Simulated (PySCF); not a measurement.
Hydroxymethyl radical (CH2OH), sextet, at a GFN2-xTB geometry of the parent state (a higher spin typed on purpose: the radical's ground state is a doublet, so this is an excited state).

Here is a job for PySCF.
```python
from pyscf import gto, scf, dft

mol = gto.Mole()
mol.atom = '''
    C     0.68555475    0.02506030   -0.03326015
    O    -0.67125356   -0.12186477   -0.00544343
    H    -1.09819889    0.73923507   -0.05875489
    H     1.12820553    0.97457786    0.20251259
    H     1.22669342   -0.88925661    0.09935069
'''
mol.basis = 'def2-sv(p)'
mol.spin = 5
mol.verbose = 4
mol.build()

mf = dft.UKS(mol)
mf.xc = 'pbe0'
mf.kernel()
```

What does this run give for the HOMO energy, number of basis functions, Mulliken (on the basis functions themselves) charges in atom order, <S^2>, nuclear repulsion energy?


The HOMO energy comes out as -1.38 eV and the number of basis functions is 34. The Mulliken (on the basis functions themselves) charges in atom order is C1 0.14, O2 0.38, H3 -0.30, H4 -0.16, H5 -0.06. The <S^2> is 8.755 and the nuclear repulsion energy is 35.3490 Eh.

These values belong to the state on which the SCF converged, which isn't shown to be the lowest.
